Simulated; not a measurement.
Total energies of `C#COC`.

```xyz
8

C    -1.441   -1.434    0.466
C    -0.422   -0.964    0.042
O     0.683   -0.485   -0.424
C     0.841    0.929   -0.256
H    -2.338   -1.865    0.837
H     0.041    1.459   -0.776
H     1.806    1.177   -0.693
H     0.829    1.183    0.806
```

The species carries charge 0 and has multiplicity 1. Geometry: relaxed with PBE0-D4/def2-TZVP. Basis def2-TZVPP, the Gaussian-basis code of the program.

| functional | energy without D4 (Eh) | D4 term (kJ/mol) |
| --- | --- | --- |
| LDA (SPW92) | -190.29198 | – |
| PBE | -191.68595 | -10.4 |
| revPBE | -191.86583 | -37.7 |
| BLYP | -191.86442 | -23.6 |
| r2SCAN | -191.80872 | -2.6 |
| B97M-V | -191.89773 | – |
| PBE0 | -191.69377 | -8.6 |
| B3LYP | -191.92814 | -16.6 |
| r2SCANh | -191.79782 | -2.7 |
| r2SCAN0 | -191.78235 | -3.0 |
| HSE06 (plane-wave form) | -191.68363 | -7.9 |
| BHLYP | -191.80964 | -11.3 |
| CAM-B3LYP | -191.83171 | -8.6 |
| LC-ωPBE | -191.78915 | – |
| ωB97X-V | -191.85737 | – |
| ωB97M-V | -191.84533 | – |
| B2PLYP | -191.76869 | – |
| PBE-QIDH | -191.66229 | – |

B3LYP takes the VWN-RPA correlation (the form of Gaussian; ORCA's B3LYP/G). HSE06 is the plane-wave form, built on full-range PBE exchange. The double hybrids freeze the cores in their second-order part.

LC-ωPBE has ω = 0.4 bohr⁻¹.

Wall times of runs on this molecule (8 atoms): PBE0-D4/def2-TZVPP single point, 3.8 s; LC-wPBE/def2-TZVPP single point, 5.5 s; B97M-V/def2-TZVPP single point, 8.5 s; wB97X-V/def2-TZVPP single point, 13 s; wB97M-V/def2-TZVPP single point, 14 s; PBE0-D4/def2-TZVP relaxation, 30 s. They ran on 2 threads (processor not recorded). The program was a development build.
